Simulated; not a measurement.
Reaction: CH2O (SMILES C=O) + H+ → CH3O+ (SMILES C=[OH+])
Each species at its own B3LYP-D3(BJ)/def2-TZVP minimum.

Property: proton affinity (enthalpy at 298 K, B3LYP-D3(BJ) rigid-rotor harmonic-oscillator terms), positive where energy is released, in kcal/mol. Radicals and triplets start from unrestricted determinants; spin-orbit coupling is neglected. CBS(X,Y): correlation extrapolated as X^-3, Hartree-Fock from the larger set (Q,5: extrapolated as (X+1)exp(-9√X)). A bracket is a step between two methods taken in the basis named. The functionals are non-relativistic, so their misses hold any scalar relativity. Double hybrids freeze cores in their MP2 part. 'core' is core correlation in cc-pwCVTZ, 'X2C' scalar relativity in cc-pVTZ-DK, both at CCSD(T).

CCSD(T)/CBS(cc-pVQZ,cc-pV5Z) + [CCSDT(Q) - CCSD(T)]/cc-pVTZ + [CCSDTQ - CCSDT(Q)]/cc-pVDZ + core + X2C gives 169.9 kcal/mol.

Question: How far off this value is PBE/def2-TZVPD, in which direction, and which of these levels come nearer: B3LYP/def2-TZVPD, PBE0/def2-TZVPD, wB97M-V/def2-TZVPD, B2PLYP/def2-TZVPD, CCSD(T)/CBS(cc-pVQZ,cc-pV5Z) + core + X2C?

Answer: PBE gives 167.8 kcal/mol, 2.1 kcal/mol below it. Differences of the others: B3LYP/def2-TZVPD -0.6; PBE0/def2-TZVPD 0.6; wB97M-V/def2-TZVPD -1.8; B2PLYP/def2-TZVPD -1.5; CCSD(T)/CBS(cc-pVQZ,cc-pV5Z) + core + X2C 0.0 kcal/mol. Nearer than PBE: B3LYP/def2-TZVPD, PBE0/def2-TZVPD, wB97M-V/def2-TZVPD, B2PLYP/def2-TZVPD, CCSD(T)/CBS(cc-pVQZ,cc-pV5Z) + core + X2C.
